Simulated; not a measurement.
## Isomers

Structures of C3H2F, doublet, relaxed at PBE0-D4/def2-TZVP (vibrations not checked; lower isomers may exist, and structures with a doubtful reference or unclear bonds are left out). Basis: def2-TZVPP; cores frozen in the correlated methods; orbitals are unrestricted. B3LYP uses VWN-RPA correlation.

(1) Rank them by CCSD(T) energy, lowest first, and give each one's height above the lowest. Links in brackets join atoms within 1.22 times the sum of their covalent radii (1.1 for two metals). (To be estimated.)
A.
a complex of C₂H₂ (C#C) + CF
```
6
angstrom
C -0.4153 1.6750 -1.3388
C -0.2773 0.7222 -0.6262
C 0.1679 -2.1852 1.5562
F 1.1385 -2.6445 2.2240
H -0.5403 2.5213 -1.9726
H -0.1501 -0.1262 0.0098
```
B.
C₃H₂F ([F][C]1[C][CH2]1)
```
6
angstrom
C 0.0995 -1.1909 0.3776
C -0.6349 0.1102 0.1493
C 0.8068 -0.2978 -0.1925
F 1.8688 0.1998 -0.7379
H -0.8064 0.7928 0.9830
H -1.3660 0.1892 -0.6568
```
C.
C₃H₂F ([CH2][C][C][F])
```
6
angstrom
C -0.5851 0.9511 -0.0445
C 0.1327 -0.2158 0.0101
C 0.7672 -1.2472 0.0583
F 1.4336 -2.3305 0.1090
H -0.8887 1.3689 -0.9956
H -0.8597 1.4736 0.8627
```
D.
C₃H₂F ([CH][C][CH][F])
```
6
angstrom
C -0.3833 0.9453 0.0747
C -0.0221 -0.1817 0.3636
C 0.3580 -1.4438 0.7159
F 1.2957 -2.0793 0.0133
H -0.0404 -2.0106 1.5452
H -0.6965 1.9299 -0.1805
```

(2) Do PBE-D4, r2SCAN-D4, PBE0-D4, B3LYP-D4, wB97M-V, HF, MP2 give the same order? (A judgement: the text doesn't fix the answer.)

T1 diagnostic: at most 0.033. ⟨S²⟩ of the unrestricted Hartree–Fock references: 0.76 to 0.97 (a pure state has 0.75). The unrestricted reference is spin-contaminated, which hurts MP2 most.

For scale, one of the runs: CCSD(T)/def2-TZVPP, 152 basis functions, launched by `dft run in.yaml --threads 2 --pin off --events-out ev --progress --plain --max-ram 4352MiB`. The run took 100 s on 2 CPU threads of an Arm Neoverse V1 (shared host), with 2.6 GiB of host memory at its peak.

Answers

(1) By the calculation: D (0.00 kcal/mol), C (13.75 kcal/mol), B (43.91 kcal/mol), A (68.81 kcal/mol). Heights count from the lowest.

(2) The calculation gives: All do.
